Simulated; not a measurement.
System: cubic perovskite BaSnO₃. Method: PBE (plane waves, PAW).

Run with plane-wave cutoff 520 eV, 6×6×6 k mesh, scalar-relativistic PAW data made under PBE.

Computed at the level's own relaxed cell.

Hill averages of the elastic tensor: K = 134.3 GPa, G = 88.6 GPa. Volume 14.564 Å³/atom, mean atomic mass 60.807 u.

Task: Work out the density, the sound velocities of a polycrystal and the elastic Debye temperature at this level.

Result: ρ = 1.66054 × 60.807/14.564 = 6.933 g/cm³. v_l = √[(K + 4G/3)/ρ] = 6.034 km/s and v_t = √(G/ρ) = 3.575 km/s. The mean follows from 3/v_m³ = 1/v_l³ + 2/v_t³: v_m = 3.960 km/s. Θ_D = (ħ/k_B) v_m (6π²/V)^(1/3) = 76.38 K Å s/km × 3.960 × 1.5961 Å⁻¹ = 483 K, counting all atoms of the cell.
